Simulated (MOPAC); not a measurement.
**C2H3O2 (SMILES CO[C]=O): levels of theory compared**

We compute a comparison of 6 runs (MNDO, PM3, PM6, PM6-D3H4, PM7, RM1) of C2H3O2. 

Program for the calculation: MOPAC 23.2.5.

4 further runs of the same task are left out: 2 that didn't finish, 2 set aside as unsound or not needed.

### 1 The structure to begin with

The species is C2H3O2 (7 atoms), meant as a doublet with charge 0. As SMILES, `CO[C]=O`. The coordinates come from a PBE0-D4/def2-TZVP relaxation.

Bond lengths: C1–O2 1.448 Å, O2–C3 1.306 Å, C3–O4 1.183 Å, C1–H5 1.090 Å, C1–H6 1.086 Å, C1–H7 1.090 Å. Angles: C1–O2–C3 115.6°, O2–C3–O4 131.1°, O2–C1–H5 109.7°, O2–C1–H6 105.6°, O2–C1–H7 109.7°, H5–C1–H6 110.9°, H5–C1–H7 109.9°, H6–C1–H7 110.9°.

### 2 Energy and forces at MNDO (run 1)

The input, job.mop:

```
1SCF DISP DOUBLET BONDS GRADIENTS MNDO AUX(PRECISION=6) THREADS=1
C2H3O2

C -0.137400 1 0.706100 1 -0.167700 1
O -0.791500 1 -0.444000 1 0.420600 1
C -0.072000 1 -1.531900 1 0.481200 1
O 1.037700 1 -1.750200 1 0.135800 1
H 0.148900 1 0.480100 1 -1.194600 1
H -0.870400 1 1.507400 1 -0.136900 1
H 0.745900 1 0.964400 1 0.416000 1
```

The run is started by

```
$ mopac job.mop
```

job.out:

```text
MOPAC v23.2.5
MNDO CALCULATION RESULTS
[...]
           Empirical Formula: C2 H3 O2  =     7 atoms
      MOLECULAR POINT GROUP   :   Cs
[...]
     SCF FIELD WAS ACHIEVED
[...]
                              SUM =        -42.51077 KCAL/MOL = FINAL HEAT OF FORMATION
          TOTAL ENERGY            =       -941.06499 EV
          ELECTRONIC ENERGY       =      -2404.84648 EV
          CORE-CORE REPULSION     =       1463.78149 EV
          COSMO AREA              =         90.35 SQUARE ANGSTROMS
          COSMO VOLUME            =         73.56 CUBIC ANGSTROMS
          GRADIENT NORM           =         99.45628          =       37.59094 PER ATOM
          IONIZATION POTENTIAL    =         10.422378 EV
          ALPHA SOMO LUMO (EV)    =        -10.422  1.006
          BETA  SOMO LUMO (EV)    =        -12.465 -0.410
          NO. OF ALPHA ELECTRONS  =         12
          NO. OF BETA  ELECTRONS  =         11
          MOLECULAR WEIGHT        =         59.0445         POINT GROUP:  Cs
[...]
                             CARTESIAN COORDINATES
   1    C       -0.137400000     0.706100000    -0.167700000
   2    O       -0.791500000    -0.444000000     0.420600000
   3    C       -0.072000000    -1.531900000     0.481200000
   4    O        1.037700000    -1.750200000     0.135800000
   5    H        0.148900000     0.480100000    -1.194600000
   6    H       -0.870400000     1.507400000    -0.136900000
   7    H        0.745900000     0.964400000     0.416000000
           Empirical Formula: C2 H3 O2  =     7 atoms
      MOLECULAR POINT GROUP   :   Cs
[...]
              NET ATOMIC CHARGES AND DIPOLE CONTRIBUTIONS
  ATOM NO.   TYPE          CHARGE      No. of ELECS.   s-Pop       p-Pop
    1          C           0.184990        3.8150     1.22781     2.58720
    2          O          -0.244177        6.2442     1.81969     4.42448
    3          C           0.255100        3.7449     1.37698     2.36792
    4          O          -0.244155        6.2442     1.87382     4.37033
    5          H           0.008248        0.9918     0.99175
    6          H           0.031755        0.9682     0.96825
    7          H           0.008239        0.9918     0.99176
 DIPOLE           X         Y         Z       TOTAL
 POINT-CHG.    -0.596     1.611    -0.264     1.738
 HYBRID         0.283     0.443    -0.238     0.577
 SUM           -0.313     2.054    -0.502     2.137
[...]
                    (S**2)  =    0.755036
[...]
 * JOB ENDED NORMALLY *
[...]
```

Run time: 0.04 s. Hardware: 1 thread of Arm Neoverse N1, shared host.

### 3 Energy and forces at PM3 (run 2)

The input, run.mop:

```
bonds doublet gradients disp 1scf pm3 aux(precision=9) threads=1


C     -0.137400 +1     0.706100 +1    -0.167700 +1
O     -0.791500 +1    -0.444000 +1     0.420600 +1
C     -0.072000 +1    -1.531900 +1     0.481200 +1
O      1.037700 +1    -1.750200 +1     0.135800 +1
H      0.148900 +1     0.480100 +1    -1.194600 +1
H     -0.870400 +1     1.507400 +1    -0.136900 +1
H      0.745900 +1     0.964400 +1     0.416000 +1
```

The run is started by

```
$ mopac run.mop
```

run.out:

```text
MOPAC v23.2.5
PM3 CALCULATION RESULTS
[...]
           Empirical Formula: C2 H3 O2  =     7 atoms
      MOLECULAR POINT GROUP   :   Cs
[...]
     SCF FIELD WAS ACHIEVED
[...]
                              SUM =        -52.03183 KCAL/MOL = FINAL HEAT OF FORMATION
          TOTAL ENERGY            =       -869.38502 EV
          ELECTRONIC ENERGY       =      -2320.08167 EV
          CORE-CORE REPULSION     =       1450.69664 EV
          COSMO AREA              =         90.35 SQUARE ANGSTROMS
          COSMO VOLUME            =         73.56 CUBIC ANGSTROMS
          GRADIENT NORM           =         40.35286          =       15.25195 PER ATOM
          IONIZATION POTENTIAL    =         10.262434 EV
          ALPHA SOMO LUMO (EV)    =        -10.262  0.860
          BETA  SOMO LUMO (EV)    =        -12.186 -0.888
          NO. OF ALPHA ELECTRONS  =         12
          NO. OF BETA  ELECTRONS  =         11
          MOLECULAR WEIGHT        =         59.0445         POINT GROUP:  Cs
[...]
                             CARTESIAN COORDINATES
   1    C       -0.137400000     0.706100000    -0.167700000
   2    O       -0.791500000    -0.444000000     0.420600000
   3    C       -0.072000000    -1.531900000     0.481200000
   4    O        1.037700000    -1.750200000     0.135800000
   5    H        0.148900000     0.480100000    -1.194600000
   6    H       -0.870400000     1.507400000    -0.136900000
   7    H        0.745900000     0.964400000     0.416000000
           Empirical Formula: C2 H3 O2  =     7 atoms
      MOLECULAR POINT GROUP   :   Cs
[...]
              NET ATOMIC CHARGES AND DIPOLE CONTRIBUTIONS
  ATOM NO.   TYPE          CHARGE      No. of ELECS.   s-Pop       p-Pop
    1          C           0.043791        3.9562     1.14065     2.81556
    2          O          -0.187035        6.1870     1.83406     4.35297
    3          C           0.262556        3.7374     1.39369     2.34376
    4          O          -0.257308        6.2573     1.84962     4.40769
    5          H           0.039514        0.9605     0.96049
    6          H           0.058970        0.9410     0.94103
    7          H           0.039510        0.9605     0.96049
 DIPOLE           X         Y         Z       TOTAL
 POINT-CHG.    -0.768     1.480    -0.161     1.675
 HYBRID         0.375     0.463    -0.278     0.658
 SUM           -0.393     1.943    -0.439     2.030
[...]
                    (S**2)  =    0.755762
[...]
 * JOB ENDED NORMALLY *
[...]
```

Run time: 0.04 s. Hardware: 1 thread of Arm Neoverse N1, shared host.

### 4 Energy and gradient at PM6 (run 3)

The input, calc.mop:

```
PM6 BONDS DISP GRADIENTS 1SCF AUX(PRECISION=9) THREADS=1
PM6 gradient
CO[C]=O
C     -0.137400 +1     0.706100 +1    -0.167700 +1
O     -0.791500 +1    -0.444000 +1     0.420600 +1
C     -0.072000 +1    -1.531900 +1     0.481200 +1
O      1.037700 +1    -1.750200 +1     0.135800 +1
H      0.148900 +1     0.480100 +1    -1.194600 +1
H     -0.870400 +1     1.507400 +1    -0.136900 +1
H      0.745900 +1     0.964400 +1     0.416000 +1
```

The run is started by

```
$ mopac calc.mop
```

calc.out:

```text
MOPAC v23.2.5
PM6 CALCULATION RESULTS
[...]
           Empirical Formula: C2 H3 O2  =     7 atoms
      MOLECULAR POINT GROUP   :   Cs
[...]
     SCF FIELD WAS ACHIEVED
[...]
                              SUM =        -54.98139 KCAL/MOL = FINAL HEAT OF FORMATION
          TOTAL ENERGY            =       -867.54719 EV
          ELECTRONIC ENERGY       =      -2291.63288 EV
          CORE-CORE REPULSION     =       1424.08569 EV
          COSMO AREA              =         90.35 SQUARE ANGSTROMS
          COSMO VOLUME            =         73.56 CUBIC ANGSTROMS
          GRADIENT NORM           =         56.48742          =       21.35024 PER ATOM
          IONIZATION POTENTIAL    =         10.338280 EV
          ALPHA SOMO LUMO (EV)    =        -10.338  0.770
          BETA  SOMO LUMO (EV)    =        -11.758 -1.136
          NO. OF ALPHA ELECTRONS  =         12
          NO. OF BETA  ELECTRONS  =         11
          MOLECULAR WEIGHT        =         59.0445         POINT GROUP:  Cs
[...]
                             CARTESIAN COORDINATES
   1    C       -0.137400000     0.706100000    -0.167700000
   2    O       -0.791500000    -0.444000000     0.420600000
   3    C       -0.072000000    -1.531900000     0.481200000
   4    O        1.037700000    -1.750200000     0.135800000
   5    H        0.148900000     0.480100000    -1.194600000
   6    H       -0.870400000     1.507400000    -0.136900000
   7    H        0.745900000     0.964400000     0.416000000
           Empirical Formula: C2 H3 O2  =     7 atoms
      MOLECULAR POINT GROUP   :   Cs
[...]
              NET ATOMIC CHARGES AND DIPOLE CONTRIBUTIONS
  ATOM NO.   TYPE          CHARGE      No. of ELECS.   s-Pop       p-Pop
    1          C          -0.226931        4.2269     1.10429     3.12264
    2          O          -0.331632        6.3316     1.82708     4.50455
    3          C           0.459613        3.5404     1.29562     2.24477
    4          O          -0.371777        6.3718     1.83598     4.53579
    5          H           0.150919        0.8491     0.84908
    6          H           0.168888        0.8311     0.83111
    7          H           0.150921        0.8491     0.84908
 DIPOLE           X         Y         Z       TOTAL
 POINT-CHG.    -0.659     1.951    -0.343     2.088
 HYBRID         0.430     0.343    -0.262     0.609
 SUM           -0.229     2.294    -0.605     2.384
[...]
                    (S**2)  =    0.754951
[...]
 * JOB ENDED NORMALLY *
[...]
```

It took 0.04 s on 1 thread of Arm Neoverse N1, shared host.

Runs 4 to 5 aren't shown in full; the table further down has their settings and results.

### 5 Energy and forces at RM1 (run 6)

The input, c2h3o2.mop:

```
1SCF CHARGE=0 GRADIENTS UHF BONDS DISP RM1 AUX(PRECISION=6) THREADS=1
C2H3O2

C     -0.137400 +1     0.706100 +1    -0.167700 +1
O     -0.791500 +1    -0.444000 +1     0.420600 +1
C     -0.072000 +1    -1.531900 +1     0.481200 +1
O      1.037700 +1    -1.750200 +1     0.135800 +1
H      0.148900 +1     0.480100 +1    -1.194600 +1
H     -0.870400 +1     1.507400 +1    -0.136900 +1
H      0.745900 +1     0.964400 +1     0.416000 +1
```

The run is started by

```
$ mopac c2h3o2.mop
```

c2h3o2.out:

```text
MOPAC v23.2.5
RM1 CALCULATION RESULTS
[...]
           Empirical Formula: C2 H3 O2  =     7 atoms
      MOLECULAR POINT GROUP   :   Cs
[...]
     SCF FIELD WAS ACHIEVED
[...]
                              SUM =        -47.52376 KCAL/MOL = FINAL HEAT OF FORMATION
          TOTAL ENERGY            =       -924.52275 EV
          ELECTRONIC ENERGY       =      -2383.65157 EV
          CORE-CORE REPULSION     =       1459.12882 EV
          COSMO AREA              =         90.35 SQUARE ANGSTROMS
          COSMO VOLUME            =         73.56 CUBIC ANGSTROMS
          GRADIENT NORM           =         52.14506          =       19.70898 PER ATOM
          IONIZATION POTENTIAL    =         10.273127 EV
          ALPHA SOMO LUMO (EV)    =        -10.273  1.187
          BETA  SOMO LUMO (EV)    =        -12.081 -0.709
          NO. OF ALPHA ELECTRONS  =         12
          NO. OF BETA  ELECTRONS  =         11
          MOLECULAR WEIGHT        =         59.0445         POINT GROUP:  Cs
[...]
                             CARTESIAN COORDINATES
   1    C       -0.137400000     0.706100000    -0.167700000
   2    O       -0.791500000    -0.444000000     0.420600000
   3    C       -0.072000000    -1.531900000     0.481200000
   4    O        1.037700000    -1.750200000     0.135800000
   5    H        0.148900000     0.480100000    -1.194600000
   6    H       -0.870400000     1.507400000    -0.136900000
   7    H        0.745900000     0.964400000     0.416000000
           Empirical Formula: C2 H3 O2  =     7 atoms
      MOLECULAR POINT GROUP   :   Cs
[...]
              NET ATOMIC CHARGES AND DIPOLE CONTRIBUTIONS
  ATOM NO.   TYPE          CHARGE      No. of ELECS.   s-Pop       p-Pop
    1          C          -0.035576        4.0356     1.17009     2.86549
    2          O          -0.217116        6.2171     1.86350     4.35362
    3          C           0.258602        3.7414     1.39167     2.34973
    4          O          -0.245640        6.2456     1.89588     4.34976
    5          H           0.071581        0.9284     0.92842
    6          H           0.096571        0.9034     0.90343
    7          H           0.071577        0.9284     0.92842
 DIPOLE           X         Y         Z       TOTAL
 POINT-CHG.    -0.561     1.700    -0.304     1.816
 HYBRID         0.378     0.421    -0.267     0.626
 SUM           -0.183     2.122    -0.571     2.205
[...]
                    (S**2)  =    0.754434
[...]
 * JOB ENDED NORMALLY *
[...]
```

Run time: 0.04 s. Hardware: 1 thread of Arm Neoverse N1, shared host.

### 6 All runs side by side

```tsv
run	level	heat of formation (kcal/mol)	dipole moment (D)	HOMO energy (eV)	LUMO energy (eV)	wall time
1	MNDO	-42.51	2.14	-10.42	-0.41	0.04 s
2	PM3	-52.03	2.03	-10.26	-0.89	0.04 s
3	PM6	-54.98	2.38	-10.34	-1.14	0.04 s
4	PM6-D3H4	-49.97	2.38	-10.34	-1.14	0.04 s
5	PM7	-52.25	2.21	-10.23	-1.02	0.04 s
6	RM1	-47.52	2.20	-10.27	-0.71	0.04 s
```

### 7 What came out

| quantity | value |
| --- | --- |
| run 6: total energy | -33.97558 Eh |
| run 6: dipole moment | 2.20 D |
| run 6: HOMO energy (over α and β) | -10.27 eV |
| run 6: LUMO energy (over α and β) | -0.71 eV |
| run 6: heat of formation at this unrelaxed shape | -47.5 kcal/mol |
| run 6: ⟨S²⟩ | 0.754 |
| run 6: largest force on an atom | 1.337 eV/Å |

The dipole moment (its size) runs from 2.03 D (PM3) to 2.38 D (PM6-D3H4). Force-field and semi-empirical energies have zeros of their own, so their totals don't compare. All runs together took 0.24 s, the longest 0.04 s.
